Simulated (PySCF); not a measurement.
C5H8N (doublet state).
Z-matrix (Å and degrees, PBE0-D3(BJ)/def2-SVP geometry), rows numbered from 1:
```
C 
C   1  1.4873
C   2  1.4872  1  120.06
C   2  1.5043  1  117.91  3  -157.21
C   4  1.4665  2  111.68  1    77.62
N   5  1.1580  4  176.84  2    -0.11
H   1  1.1099  2  111.49  3    80.69
H   1  1.1020  2  111.92  3  -160.12
H   1  1.1008  2  111.52  3   -38.57
H   3  1.1100  2  111.51  1   -78.40
H   3  1.1017  2  111.99  1   162.25
H   3  1.1011  2  111.46  1    40.67
H   4  1.1033  2  111.08  1   -42.78
H   4  1.1029  2  111.09  1  -161.97
```

The hyperfine couplings belong to this conformer and change with its torsions.

As a line formula: `C[C](C)CC#N` [radical].

The calculation used PySCF, UKS B3LYP, IGLO-III on C N, pcH-1 on H, non-relativistic, mean-field spin-orbit, GIAO. The structure is a single PBE0-D3(BJ)/def2-SVP conformer in the gas phase; no vibrational or solvent corrections. Stability of the SCF solution: not tested.

Question: Give the principal g shifts and their parts.

Answer: 
| Δg (ppm) | 1 | 2 | 3 |
| --- | --- | --- | --- |
| relativistic mass correction | -145 | -145 | -145 |
| gauge correction | 4 | 25 | 32 |
| orbital Zeeman/spin–orbit | -19 | 657 | 706 |
| total | -161 | 536 | 593 |

So g = 2.00216, 2.00286, 2.00291 and g_iso = 2.00264; the tensor is close to axial: the two nearest values differ by 7 % of g3 − g1. Axes: g3 points within 9° of the C2–C4 bond.

Question: Average each term over the three axes. Which is largest in size?

Answer: The orbital-Zeeman/spin–orbit term 448, the mass correction -145 and the gauge correction 20 ppm, for a total of 323 ppm. The orbital-Zeeman/spin–orbit term is the largest in size. The mass correction is the same along every axis, so the anisotropy comes from the other two: their spans along these axes are 28 (gauge) and 725 ppm (orbital Zeeman/spin–orbit).

Question: What are the electron Larmor frequencies g μB B/h along the three axes at 1200 mT?

Answer: 33.6272, 33.6389, 33.6399 GHz for g1, g2 and g3, a range of 12.7 MHz.

Question: In a frozen sample, at which fields do the three g values resonate at 9.5, 34, 94 and 263 GHz (hyperfine left aside), and which band first spreads them over more than twice a line width of 1.0 mT?

Answer: 
```json
{"band": "X", "GHz": "9.5", "B(g3) mT": "338.88", "B(g2) mT": "338.89", "B(g1) mT": "339.01", "spread mT": "0.13"}
{"band": "Q", "GHz": "34.0", "B(g3) mT": "1212.85", "B(g2) mT": "1212.88", "B(g1) mT": "1213.30", "spread mT": "0.46"}
{"band": "W", "GHz": "94.0", "B(g3) mT": "3353.16", "B(g2) mT": "3353.26", "B(g1) mT": "3354.42", "spread mT": "1.26"}
{"band": "J", "GHz": "263.0", "B(g3) mT": "9381.72", "B(g2) mT": "9381.98", "B(g1) mT": "9385.25", "spread mT": "3.53"}
```

The spread grows in proportion to the frequency. J band is the first where it exceeds 2.0 mT.

The largest Mulliken spin populations are on C2 (+0.96), C3 (-0.09), C1 (-0.08) and H10 (+0.07). No atom but C2 exceeds +0.15. The angles at C2 add up to 356.0°, so it is nearly planar.

The HOMO–LUMO gaps are 5.92 eV among the α and 7.00 eV among the β orbitals.

Run time: the PySCF run behind this (14 atoms in its input) needed 50 s of wall time on one thread (processor not recorded).
